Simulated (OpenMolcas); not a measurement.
# [PH2]− (SMILES [PH2-]), step by step

Wanted: a series of 9 runs (HF/3-21G, CASSCF(8,6)/3-21G, CASPT2(8,6)/3-21G, CASPT2[IPEA 0](8,6)/3-21G, SC-NEVPT2(8,6)/3-21G, PC-NEVPT2(8,6)/3-21G, MC-PDFT[tPBE](8,6)/3-21G, MRCI(8,6)/3-21G, and more) of [PH2]−. 

Program for the calculation: OpenMolcas 26.06.

1 further run of the same task is left out (set aside as unsound or not needed).

## (1) The system as given

The species is [PH2]− (3 atoms), meant as a singlet with charge -1. As SMILES, `[PH2-]`. The P1–H2 distance was set to 2.018 Å, away from the relaxed value. At this shape a bond of the SMILES string is far longer than usual.

Bond lengths: P1–H3 1.345 Å. A long bond or contact: P1–H2 2.018 Å.

## (2) The energy at HF/3-21G (run 1)

Input file step1.input:

```
>>> EXPORT MOLCAS_PRINT=2

&GATEWAY
  BASLIB
  $CurrDir
  COORD
  3
  angstrom
  P        0.695579      -0.935462       0.285009
  H        0.105590       0.990220       0.165130
  H       -0.407841      -1.338532      -0.370221
  BASIS
  3-21G
  GROUP
  NoSym

&SEWARD

&SCF
  CHARGE
  -1
  PRORBITALS
  1 1
```

The basis set 3-21G is read from a file made from the Basis Set Exchange's data (not shown).

On the command line:

```
export MOLCAS_MEM=1860
pymolcas step1.input > step1.log
```

Standard output, shortened:

```text
--- Start Module: gateway ---
[...]
--- Stop Module: gateway /rc=_RC_ALL_IS_WELL_ ---
--- Start Module: seward ---
[...]
      Basis functions           17
--- Stop Module: seward /rc=_RC_ALL_IS_WELL_ ---
[...]
--- Start Module: scf ---
[...]
       Convergence after  12 Iterations
[...]
::    Total SCF energy                               -340.0613861003
[...]
      Total spin, S                                     0.0000000000
[...]
      Total electronic charge=   18.000000
      Total            charge=   -1.000000
[...]
      Dipole Moment (debye):
      Origin of the operator (angstrom)=    0.6438   -0.8889    0.2613
                   X= -1.1208E-01               Y= -1.8722E+00               Z= -2.6367E-01           Total=  1.8940E+00
      Center of Charge (angstrom)
[...]
--- Stop Module: scf /rc=_RC_ALL_IS_WELL_ ---
[...]
```

It took 2.7 s on 1 thread of Arm Neoverse N1, shared host; peak memory 0.37 GiB.

## (3) The energy at CASSCF(8,6)/3-21G (run 2)

Input file step2.inp:

```
>>> EXPORT MOLCAS_PRINT=2

&GATEWAY
 BASLIB = $CurrDir
 COORD
 3
 angstrom
 P        0.695579      -0.935462       0.285009
 H        0.105590       0.990220       0.165130
 H       -0.407841      -1.338532      -0.370221
 BASIS = 3-21G
 GROUP = NoSym

&SEWARD

&RASSCF
 FILEORB = $CurrDir/step1.ScfOrb
 SPIN = 1
 NACTEL = 8 0 0
 INACTIVE = 5
 RAS2 = 6
 ORBLISTING = Nothing
 ORBAPPEAR = Compact
```

The basis set 3-21G is read from a file made from the Basis Set Exchange's data (not shown).

On the command line:

```
export MOLCAS_MEM=1860
pymolcas step2.inp > step2.log
```

Standard output, shortened:

```text
--- Start Module: gateway ---
[...]
--- Stop Module: gateway /rc=_RC_ALL_IS_WELL_ ---
--- Start Module: seward ---
[...]
      Basis functions           17
--- Stop Module: seward /rc=_RC_ALL_IS_WELL_ ---
[...]
--- Start Module: rasscf ---
[...]
      Number of active orbitals                  6
[...]
      Spin quantum number                      0.0
[...]
      Active orbitals                            6
[...]
      Number of CSFs                           105
[...]
      Number of root(s) required                 1
[...]
      Convergence after 11 iterations
[...]
      printout of CI-coefficients larger than  0.05 for root  1
      energy=    -340.109735
      conf/sym  111111     Coeff  Weight
             1  222200  -0.96759 0.93623
            31  220220   0.22175 0.04917
            52  202202   0.10220 0.01045
      Natural orbitals and occupation numbers for root  1
      sym 1:   1.996225   1.976990   1.899411   1.998564   0.103971   0.024839
      ************************************************************************************************************************
      *                                                    Final results                                                     *
[...]
::    RASSCF root number  1 Total energy:   -340.10973530
[...]
      Total electronic charge=   18.000000
      Total            charge=   -1.000000
[...]
      Dipole Moment (debye):
      Origin of the operator (angstrom)=    0.6438   -0.8889    0.2613
                   X= -3.5783E-01               Y= -1.2359E+00               Z= -3.3144E-01           Total=  1.3287E+00
      Center of Charge (angstrom)
[...]
--- Stop Module: rasscf /rc=_RC_ALL_IS_WELL_ ---
[...]
```

It took 3.3 s on 1 thread of Arm Neoverse N1, shared host; peak memory 0.37 GiB.

Runs 3 to 8 aren't shown in full; the table further down has their settings and results.

## (4) The energy at MRACPF(8,6)/3-21G (run 9)

Input file step9.inp:

```
* H2P MR-ACPF
>>> EXPORT MOLCAS_PRINT=2
&GATEWAY
BasLib=$CurrDir
Coord
3
angstrom
P        0.695579      -0.935462       0.285009
H        0.105590       0.990220       0.165130
H       -0.407841      -1.338532      -0.370221
Basis=3-21G
Group=NoSym
&SEWARD
&RASSCF
FileOrb=$CurrDir/step2.RasOrb
Spin=1
Nactel=8 0 0
Inactive=5
Ras2=6
OrbListing=Nothing
OrbAppear=Compact
&MOTRA
LumOrb
Frozen=5
&GUGA
Electrons=8
Spin=1
Inactive=0
Active=6
CIAll=1
&MRCI
ACPF
```

The basis set 3-21G is read from a file made from the Basis Set Exchange's data (not shown).

On the command line:

```
export MOLCAS_MEM=1860
pymolcas step9.inp > step9.log
```

Standard output, shortened:

```text
--- Start Module: gateway ---
[...]
--- Stop Module: gateway /rc=_RC_ALL_IS_WELL_ ---
[...]
      Basis functions           17
[...]
      Number of active orbitals                  6
[...]
      Spin quantum number                      0.0
[...]
      Active orbitals                            6
[...]
      Number of CSFs                           105
[...]
      Number of root(s) required                 1
[...]
      Convergence after  4 iterations
[...]
      printout of CI-coefficients larger than  0.05 for root  1
      energy=    -340.109735
      conf/sym  111111     Coeff  Weight
             1  222200  -0.96759 0.93623
            31  220220   0.22175 0.04917
            52  202202   0.10220 0.01045
      Natural orbitals and occupation numbers for root  1
      sym 1:   1.996225   1.976990   1.899411   1.998564   0.103970   0.024839
      ************************************************************************************************************************
      *                                                    Final results                                                     *
[...]
::    RASSCF root number  1 Total energy:   -340.10973530
[...]
      Dipole Moment (debye):
      Origin of the operator (angstrom)=    0.6438   -0.8889    0.2613
                   X= -3.5782E-01               Y= -1.2359E+00               Z= -3.3144E-01           Total=  1.3287E+00
      Center of Charge (angstrom)
[...]
      *** WARNING: Default frozen orbitals is overwritten by user input.
      *** Default values:   5
[...]
--- Start Module: guga ---
[...]
--- Stop Module: guga /rc=_RC_ALL_IS_WELL_ ---
--- Start Module: mrci ---
[...]
       USE THE DEFAULT ACPF G-VALUE GFAC=  0.25000000000000000
[...]
    MR ACPF CALCULATION.
[...]
            REFERENCE CI ENERGY:  -340.10973530
[...]
        ACPF CORRELATION ENERGY:    -0.03618533
                    ACPF ENERGY:  -340.14592063
[...]
      Total electronic charge=   18.000000
      Total            charge=   -1.000000
[...]
  ACPF State   1     Total energy:   -340.14592063
[...]
--- Stop Module: mrci /rc=_RC_ALL_IS_WELL_ ---
[...]
```

It took 3 s on 1 thread of Arm Neoverse N1, shared host; peak memory 0.37 GiB.

## (5) Overview of the runs

```tsv
run	level	active rule	inactive	energy (Eh)	wall time
1	HF/3-21G	–	–	-340.061386	2.7 s
2	CASSCF(8,6)/3-21G	full valence	5	-340.109735	3.3 s
3	CASPT2(8,6)/3-21G	full valence	5	-340.138963	2.9 s
4	CASPT2[IPEA 0](8,6)/3-21G	full valence	5	-340.139286	2.6 s
5	SC-NEVPT2(8,6)/3-21G	full valence	5	-340.136157	2.8 s
6	PC-NEVPT2(8,6)/3-21G	full valence	5	-340.136627	2.7 s
7	MC-PDFT[tPBE](8,6)/3-21G	full valence	5	-340.549289	3 s
8	MRCI(8,6)/3-21G	full valence	5	-340.145360	3 s
9	MRACPF(8,6)/3-21G	full valence	5	-340.145921	3 s
```

## (6) Summary of results

| quantity | value |
| --- | --- |
| run 9, MRACPF(8,6)/3-21G: total energy | -340.14592 Eh |

Below the HF energy at the same shape and in the same basis (3-21G): CASSCF(8,6) -48.3 mEh; CASPT2(8,6) -77.6 mEh; CASPT2[IPEA 0](8,6) -77.9 mEh; SC-NEVPT2(8,6) -74.8 mEh; PC-NEVPT2(8,6) -75.2 mEh; MRCI(8,6) -84.0 mEh. Active-space methods hold only the correlation inside their space unless a perturbation or CI step follows. All runs together took 26 s, the longest 3.3 s.
